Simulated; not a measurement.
# C4H7N: ranking of conformers in Python

Wanted for C4H7N: a ranking of conformers.

Computed with an electronic-structure code through its Python package. Level of theory: PBE0/def2-SVP.

### Step 1. Starting point

The script builds its own geometries from the SMILES C#CCNC.

No structure file is read: the coordinates are typed or built in the script.

### Step 2. The code

File conformers.py:

```python
# -*- coding: utf-8 -*-
"""Conformer energies of C4H7N."""

import dft
from rdkit import Chem
from rdkit.Chem import AllChem

rd = Chem.AddHs(Chem.MolFromSmiles("C#CCNC"))
ids = list(AllChem.EmbedMultipleConfs(rd, numConfs=20, randomSeed=260, pruneRmsThresh=0.4))
field = [energy for _, energy in AllChem.MMFFOptimizeMoleculeConfs(rd)]
distinct = {round(e, 2): i for i, e in zip(ids, field)}
chosen = sorted(distinct.items())[:3]
found = []
for force_field, index in chosen:
    mol = dft.Crystal.molecule()
    for atom, xyz in zip(rd.GetAtoms(), rd.GetConformer(index).GetPositions()):
        mol = mol.atom(atom.GetSymbol(), xyz.round(5).tolist())
    setup = mol.calculation().basis(gaussian="def2-SVP").functional("pbe0")
    found.append(setup.run(threads=1, pin="off").report["free_energy_ev"])
print("conformer   MMFF (kcal/mol)   this level (kJ/mol)")
for (force_field, index), e in zip(chosen, found):
    print(f"{index:9d} {force_field - chosen[0][0]:17.2f} {96.485332 * (e - min(found)):17.3f}")
```

### Step 3. The input behind the calls

The package turns the script's settings into the engine's input (first run):

```yaml
crystal:
  periodic: [false, false, false]
  atoms:
    - { symbol: C, position_ang: [2.93596, -0.0157, -0.24399] }
    - { symbol: C, position_ang: [1.75914, -0.25508, -0.27459] }
    - { symbol: C, position_ang: [0.32052, -0.54808, -0.31128] }
    - { symbol: "N", position_ang: [-0.42959, 0.63669, 0.09482] }
    - { symbol: C, position_ang: [-1.85906, 0.36654, 0.1213] }
    - { symbol: H, position_ang: [3.97806, 0.20455, -0.22038] }
    - { symbol: H, position_ang: [0.0369, -0.84521, -1.32739] }
    - { symbol: H, position_ang: [0.10546, -1.3888, 0.35874] }
    - { symbol: H, position_ang: [-0.11857, 0.91716, 1.02389] }
    - { symbol: H, position_ang: [-2.1064, -0.42395, 0.8374] }
    - { symbol: H, position_ang: [-2.22677, 0.08008, -0.86937] }
    - { symbol: H, position_ang: [-2.39566, 1.2718, 0.42183] }
basis:
  gaussian:
    orbitals: def2-SVP
hamiltonian:
  xc: pbe0
```

### Step 4. Launch

Command:

```
> python conformers.py
```

The log of the run:

```text
conformer   MMFF (kcal/mol)   this level (kJ/mol)
        2              0.00             5.403
        1              0.39             0.000
        0              1.76             5.623
```

It took 7.4 s on 1 thread of Arm Neoverse V2, shared host; peak memory 0.3 GiB.

### Step 5. What changed from run to run

The engine's inputs for the other runs:

Run 2, against run 1:

```diff
@@ -4,12 +4,12 @@
-    - { symbol: C, position_ang: [2.93596, -0.0157, -0.24399] }
-    - { symbol: C, position_ang: [1.75914, -0.25508, -0.27459] }
-    - { symbol: C, position_ang: [0.32052, -0.54808, -0.31128] }
-    - { symbol: "N", position_ang: [-0.42959, 0.63669, 0.09482] }
-    - { symbol: C, position_ang: [-1.85906, 0.36654, 0.1213] }
-    - { symbol: H, position_ang: [3.97806, 0.20455, -0.22038] }
-    - { symbol: H, position_ang: [0.0369, -0.84521, -1.32739] }
-    - { symbol: H, position_ang: [0.10546, -1.3888, 0.35874] }
-    - { symbol: H, position_ang: [-0.11857, 0.91716, 1.02389] }
-    - { symbol: H, position_ang: [-2.1064, -0.42395, 0.8374] }
-    - { symbol: H, position_ang: [-2.22677, 0.08008, -0.86937] }
-    - { symbol: H, position_ang: [-2.39566, 1.2718, 0.42183] }
+    - { symbol: C, position_ang: [2.32053, -0.68291, 0.49716] }
+    - { symbol: C, position_ang: [1.44686, 0.06538, 0.15095] }
+    - { symbol: C, position_ang: [0.3797, 0.98321, -0.27141] }
+    - { symbol: "N", position_ang: [-0.90814, 0.63809, 0.32825] }
+    - { symbol: C, position_ang: [-1.49474, -0.5548, -0.26668] }
+    - { symbol: H, position_ang: [3.09529, -1.34696, 0.80429] }
+    - { symbol: H, position_ang: [0.63952, 1.99832, 0.04981] }
+    - { symbol: H, position_ang: [0.30326, 1.01798, -1.36426] }
+    - { symbol: H, position_ang: [-0.77465, 0.49077, 1.32782] }
+    - { symbol: H, position_ang: [-0.88038, -1.44529, -0.10083] }
+    - { symbol: H, position_ang: [-2.47365, -0.73951, 0.18698] }
+    - { symbol: H, position_ang: [-1.65361, -0.42429, -1.34209] }
```

Run 3, against run 1:

```diff
@@ -4,12 +4,12 @@
-    - { symbol: C, position_ang: [2.93596, -0.0157, -0.24399] }
-    - { symbol: C, position_ang: [1.75914, -0.25508, -0.27459] }
-    - { symbol: C, position_ang: [0.32052, -0.54808, -0.31128] }
-    - { symbol: "N", position_ang: [-0.42959, 0.63669, 0.09482] }
-    - { symbol: C, position_ang: [-1.85906, 0.36654, 0.1213] }
-    - { symbol: H, position_ang: [3.97806, 0.20455, -0.22038] }
-    - { symbol: H, position_ang: [0.0369, -0.84521, -1.32739] }
-    - { symbol: H, position_ang: [0.10546, -1.3888, 0.35874] }
-    - { symbol: H, position_ang: [-0.11857, 0.91716, 1.02389] }
-    - { symbol: H, position_ang: [-2.1064, -0.42395, 0.8374] }
-    - { symbol: H, position_ang: [-2.22677, 0.08008, -0.86937] }
-    - { symbol: H, position_ang: [-2.39566, 1.2718, 0.42183] }
+    - { symbol: C, position_ang: [2.28623, -0.78247, -0.73521] }
+    - { symbol: C, position_ang: [1.45056, -0.01117, -0.34792] }
+    - { symbol: C, position_ang: [0.43223, 0.93516, 0.12511] }
+    - { symbol: "N", position_ang: [-0.92123, 0.5088, -0.23143] }
+    - { symbol: C, position_ang: [-1.36067, -0.63719, 0.55604] }
+    - { symbol: H, position_ang: [3.02096, -1.46947, -1.08592] }
+    - { symbol: H, position_ang: [0.61668, 1.9065, -0.34852] }
+    - { symbol: H, position_ang: [0.5191, 1.09556, 1.20605] }
+    - { symbol: H, position_ang: [-1.5574, 1.28493, -0.05777] }
+    - { symbol: H, position_ang: [-0.75131, -1.52509, 0.36121] }
+    - { symbol: H, position_ang: [-2.39082, -0.88749, 0.28301] }
+    - { symbol: H, position_ang: [-1.34433, -0.41809, 1.62874] }
```

### Step 6. What each run gave

The 3 runs, in the order started:

| run | energy from run 2 (eV) | SCF cycles | CPU time (s) |
| --- | --- | --- | --- |
| 1 | 0.0560 | 17 | 2.1 |
| 2 | 0.0000 | 18 | 2.4 |
| 3 | 0.0583 | 18 | 2.4 |

### Step 7. Results

| quantity | value |
| --- | --- |
| runs compared | 3 |
| lowest | run 2 |
| next above it by | 0.056 eV |

**Reading.** The structures are force-field minima, not relaxed at this level. Of those tried, run 2 is lowest; run 1 lies 0.056 eV above it. The conformers keep their force-field geometries.
